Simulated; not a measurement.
## Molecular dynamics of CH6ClN

input.yaml

```yaml
crystal:
  periodic: [false, false, false]
  atoms:
    - { symbol: "N", position_ang: [0.183775, -0.012115, -1.681941] }
    - { symbol: H, position_ang: [0.667303, -0.79836, -1.217427] }
    - { symbol: H, position_ang: [-0.404155, -0.462924, -2.399825] }
    - { symbol: H, position_ang: [0.926781, 0.459995, -2.220008] }
    - { symbol: C, position_ang: [-0.367628, 0.296246, 1.490899] }
    - { symbol: Cl, position_ang: [0.664624, -1.184744, 1.632952] }
    - { symbol: H, position_ang: [-0.429203, 0.537, 0.41012] }
    - { symbol: H, position_ang: [0.117596, 1.104205, 2.067362] }
    - { symbol: H, position_ang: [-1.359093, 0.060497, 1.917767] }
basis:
  gaussian: { orbitals: cc-pVDZ }
hamiltonian:
  xc: pbe
  dispersion: d4
md:
  timestep: 0.5
  n_steps: 150
  ensemble: nve
  temperature: 100.0
  initial_velocities: maxwell_boltzmann
  seed: 623540
  masses: [{ species: H, mass: 2.014 }]
scf:
  lower_state_search: "off"
```

Run as:

```bash
$ dft run input.yaml --threads 1 --pin off --max-ram 2048MiB --backend cpu --events-out ev --progress --plain --runs-dir out
```

It starts from a relaxed structure.

Output, in part (one step line in 3, the closing report, with atoms numbered from 0):

```
md step     0: t =     0.00 fs  T =   100.0 K  F+E_penalty+E_count = -15139.10031702 eV  E_kin = 0.090482 eV  conserved = -15139.00983502 eV  (16 SCF iters)
md step     3: t =     1.50 fs  T =    79.9 K  F+E_penalty+E_count = -15139.08195777 eV  E_kin = 0.072329 eV  conserved = -15139.00962882 eV  (21 SCF iters)
md step     6: t =     3.00 fs  T =    47.9 K  F+E_penalty+E_count = -15139.05264873 eV  E_kin = 0.043329 eV  conserved = -15139.00932011 eV  (13 SCF iters)
md step     9: t =     4.50 fs  T =    45.3 K  F+E_penalty+E_count = -15139.05038463 eV  E_kin = 0.040988 eV  conserved = -15139.00939645 eV  (13 SCF iters)
md step    12: t =     6.00 fs  T =    63.0 K  F+E_penalty+E_count = -15139.06671362 eV  E_kin = 0.057043 eV  conserved = -15139.00967047 eV  (21 SCF iters)
md step    15: t =     7.50 fs  T =    63.8 K  F+E_penalty+E_count = -15139.06746681 eV  E_kin = 0.057759 eV  conserved = -15139.00970773 eV  (21 SCF iters)
md step    18: t =     9.00 fs  T =    41.5 K  F+E_penalty+E_count = -15139.04703757 eV  E_kin = 0.037539 eV  conserved = -15139.00949877 eV  (21 SCF iters)
md step    21: t =    10.50 fs  T =    25.5 K  F+E_penalty+E_count = -15139.03239791 eV  E_kin = 0.023071 eV  conserved = -15139.00932689 eV  (13 SCF iters)
md step    24: t =    12.00 fs  T =    39.4 K  F+E_penalty+E_count = -15139.04508600 eV  E_kin = 0.035628 eV  conserved = -15139.00945796 eV  (21 SCF iters)
md step    27: t =    13.50 fs  T =    65.0 K  F+E_penalty+E_count = -15139.06850375 eV  E_kin = 0.058790 eV  conserved = -15139.00971368 eV  (21 SCF iters)
md step    30: t =    15.00 fs  T =    68.6 K  F+E_penalty+E_count = -15139.07172442 eV  E_kin = 0.062057 eV  conserved = -15139.00966727 eV  (21 SCF iters)
md step    33: t =    16.50 fs  T =    55.5 K  F+E_penalty+E_count = -15139.05965003 eV  E_kin = 0.050205 eV  conserved = -15139.00944460 eV  (21 SCF iters)
md step    36: t =    18.00 fs  T =    54.1 K  F+E_penalty+E_count = -15139.05841658 eV  E_kin = 0.048957 eV  conserved = -15139.00945983 eV  (21 SCF iters)
md step    39: t =    19.50 fs  T =    64.1 K  F+E_penalty+E_count = -15139.06754845 eV  E_kin = 0.057955 eV  conserved = -15139.00959354 eV  (21 SCF iters)
md step    42: t =    21.00 fs  T =    67.5 K  F+E_penalty+E_count = -15139.07068931 eV  E_kin = 0.061088 eV  conserved = -15139.00960145 eV  (21 SCF iters)
md step    45: t =    22.50 fs  T =    61.6 K  F+E_penalty+E_count = -15139.06531348 eV  E_kin = 0.055768 eV  conserved = -15139.00954502 eV  (21 SCF iters)
md step    48: t =    24.00 fs  T =    54.5 K  F+E_penalty+E_count = -15139.05884938 eV  E_kin = 0.049348 eV  conserved = -15139.00950168 eV  (21 SCF iters)
md step    51: t =    25.50 fs  T =    53.2 K  F+E_penalty+E_count = -15139.05762374 eV  E_kin = 0.048117 eV  conserved = -15139.00950701 eV  (21 SCF iters)
md step    54: t =    27.00 fs  T =    56.4 K  F+E_penalty+E_count = -15139.06061065 eV  E_kin = 0.051025 eV  conserved = -15139.00958572 eV  (21 SCF iters)
md step    57: t =    28.50 fs  T =    54.4 K  F+E_penalty+E_count = -15139.05880008 eV  E_kin = 0.049210 eV  conserved = -15139.00959045 eV  (20 SCF iters)
md step    60: t =    30.00 fs  T =    47.3 K  F+E_penalty+E_count = -15139.05232621 eV  E_kin = 0.042835 eV  conserved = -15139.00949087 eV  (21 SCF iters)
md step    63: t =    31.50 fs  T =    47.1 K  F+E_penalty+E_count = -15139.05214504 eV  E_kin = 0.042633 eV  conserved = -15139.00951160 eV  (21 SCF iters)
md step    66: t =    33.00 fs  T =    51.1 K  F+E_penalty+E_count = -15139.05585239 eV  E_kin = 0.046259 eV  conserved = -15139.00959353 eV  (21 SCF iters)
md step    69: t =    34.50 fs  T =    48.8 K  F+E_penalty+E_count = -15139.05369612 eV  E_kin = 0.044138 eV  conserved = -15139.00955783 eV  (21 SCF iters)
md step    72: t =    36.00 fs  T =    43.8 K  F+E_penalty+E_count = -15139.04909100 eV  E_kin = 0.039602 eV  conserved = -15139.00948856 eV  (21 SCF iters)
md step    75: t =    37.50 fs  T =    45.3 K  F+E_penalty+E_count = -15139.05049966 eV  E_kin = 0.041005 eV  conserved = -15139.00949464 eV  (21 SCF iters)
md step    78: t =    39.00 fs  T =    53.1 K  F+E_penalty+E_count = -15139.05761025 eV  E_kin = 0.048056 eV  conserved = -15139.00955412 eV  (21 SCF iters)
md step    81: t =    40.50 fs  T =    59.0 K  F+E_penalty+E_count = -15139.06296271 eV  E_kin = 0.053361 eV  conserved = -15139.00960151 eV  (21 SCF iters)
md step    84: t =    42.00 fs  T =    56.7 K  F+E_penalty+E_count = -15139.06088141 eV  E_kin = 0.051303 eV  conserved = -15139.00957795 eV  (21 SCF iters)
md step    87: t =    43.50 fs  T =    50.3 K  F+E_penalty+E_count = -15139.05503170 eV  E_kin = 0.045528 eV  conserved = -15139.00950350 eV  (20 SCF iters)
md step    90: t =    45.00 fs  T =    49.6 K  F+E_penalty+E_count = -15139.05440487 eV  E_kin = 0.044893 eV  conserved = -15139.00951183 eV  (21 SCF iters)
md step    93: t =    46.50 fs  T =    53.6 K  F+E_penalty+E_count = -15139.05807079 eV  E_kin = 0.048492 eV  conserved = -15139.00957846 eV  (21 SCF iters)
md step    96: t =    48.00 fs  T =    53.2 K  F+E_penalty+E_count = -15139.05774806 eV  E_kin = 0.048160 eV  conserved = -15139.00958767 eV  (21 SCF iters)
md step    99: t =    49.50 fs  T =    46.3 K  F+E_penalty+E_count = -15139.05144327 eV  E_kin = 0.041896 eV  conserved = -15139.00954751 eV  (21 SCF iters)
md step   102: t =    51.00 fs  T =    38.3 K  F+E_penalty+E_count = -15139.04413379 eV  E_kin = 0.034639 eV  conserved = -15139.00949457 eV  (21 SCF iters)
md step   105: t =    52.50 fs  T =    36.5 K  F+E_penalty+E_count = -15139.04249418 eV  E_kin = 0.033011 eV  conserved = -15139.00948308 eV  (21 SCF iters)
md step   108: t =    54.00 fs  T =    42.5 K  F+E_penalty+E_count = -15139.04796403 eV  E_kin = 0.038435 eV  conserved = -15139.00952934 eV  (21 SCF iters)
md step   111: t =    55.50 fs  T =    50.0 K  F+E_penalty+E_count = -15139.05481442 eV  E_kin = 0.045232 eV  conserved = -15139.00958232 eV  (21 SCF iters)
md step   114: t =    57.00 fs  T =    51.6 K  F+E_penalty+E_count = -15139.05627569 eV  E_kin = 0.046676 eV  conserved = -15139.00959945 eV  (21 SCF iters)
md step   117: t =    58.50 fs  T =    45.6 K  F+E_penalty+E_count = -15139.05080754 eV  E_kin = 0.041263 eV  conserved = -15139.00954434 eV  (21 SCF iters)
md step   120: t =    60.00 fs  T =    40.8 K  F+E_penalty+E_count = -15139.04637835 eV  E_kin = 0.036921 eV  conserved = -15139.00945700 eV  (21 SCF iters)
md step   123: t =    61.50 fs  T =    48.2 K  F+E_penalty+E_count = -15139.05311878 eV  E_kin = 0.043604 eV  conserved = -15139.00951471 eV  (21 SCF iters)
md step   126: t =    63.00 fs  T =    59.3 K  F+E_penalty+E_count = -15139.06335037 eV  E_kin = 0.053700 eV  conserved = -15139.00965044 eV  (21 SCF iters)
md step   129: t =    64.50 fs  T =    56.1 K  F+E_penalty+E_count = -15139.06035488 eV  E_kin = 0.050732 eV  conserved = -15139.00962330 eV  (21 SCF iters)
md step   132: t =    66.00 fs  T =    41.0 K  F+E_penalty+E_count = -15139.04655356 eV  E_kin = 0.037069 eV  conserved = -15139.00948502 eV  (20 SCF iters)
md step   135: t =    67.50 fs  T =    32.8 K  F+E_penalty+E_count = -15139.03908093 eV  E_kin = 0.029658 eV  conserved = -15139.00942326 eV  (21 SCF iters)
md step   138: t =    69.00 fs  T =    40.6 K  F+E_penalty+E_count = -15139.04619274 eV  E_kin = 0.036695 eV  conserved = -15139.00949785 eV  (21 SCF iters)
md step   141: t =    70.50 fs  T =    53.6 K  F+E_penalty+E_count = -15139.05813170 eV  E_kin = 0.048493 eV  conserved = -15139.00963898 eV  (21 SCF iters)
md step   144: t =    72.00 fs  T =    52.6 K  F+E_penalty+E_count = -15139.05729707 eV  E_kin = 0.047632 eV  conserved = -15139.00966499 eV  (21 SCF iters)
md step   147: t =    73.50 fs  T =    36.2 K  F+E_penalty+E_count = -15139.04226389 eV  E_kin = 0.032784 eV  conserved = -15139.00947993 eV  (21 SCF iters)
md step   150: t =    75.00 fs  T =    29.8 K  F+E_penalty+E_count = -15139.03633906 eV  E_kin = 0.026959 eV  conserved = -15139.00938038 eV  (13 SCF iters)
Total energy: -15139.03637357 eV, -556.3493251212 hartree
Atom 0 at     0.217010    -0.015835    -1.707679 Å, force    -0.334141     0.362826    -0.637645 eV/Å
Atom 1 at     0.822470    -0.609638    -1.157445 Å, force     0.672268    -0.489759     0.793476 eV/Å
Atom 2 at    -0.327153    -0.729761    -2.217467 Å, force    -0.188167     0.106174    -0.154704 eV/Å
Atom 3 at     0.864790     0.351559    -2.429458 Å, force    -0.182483     0.037172     0.057822 eV/Å
Atom 4 at    -0.378829     0.322365     1.571629 Å, force    -0.390731    -1.190633     0.526875 eV/Å
Atom 5 at     0.648165    -1.180887     1.593436 Å, force    -0.012613     0.056590    -0.090262 eV/Å
Atom 6 at    -0.524164     0.602325     0.535695 Å, force     0.065707     0.278775    -0.789242 eV/Å
Atom 7 at     0.146845     1.049804     2.172559 Å, force     0.320372     0.702323     0.319594 eV/Å
Atom 8 at    -1.338194     0.038335     2.047204 Å, force     0.049789     0.136532    -0.025914 eV/Å
Dipole moment:    -0.037031     0.088887    -0.252316 e Å
```

All steps were run. The conserved energy stayed within 0.06 meV per atom of its start (net change 0.051 meV per atom), so the integration is sound. The temperature averaged 0.47 of the 100 K drawn at the start: a run that starts near a minimum puts about half its kinetic energy into the potential. A run of 0.075 ps of so small a system gives no equilibrium averages.

The same pairs are bonded in the first frame and the last. Pairs count as bonded within 1.25 times the sum of covalent radii (0.12 Å more for H–H).

Last frame:

```xyz
9
Properties=species:S:1:pos:R:3
N 0.217 -0.016 -1.708
H 0.823 -0.610 -1.157
H -0.327 -0.730 -2.217
H 0.865 0.352 -2.429
C -0.379 0.322 1.572
Cl 0.648 -1.181 1.593
H -0.524 0.602 0.536
H 0.147 1.050 2.173
H -1.338 0.038 2.047
```

Run time: 100 s on 1 thread of Intel(R) Xeon(R) 6975P-C (Granite Rapids), on a shared host, peak memory 0.12 GiB.
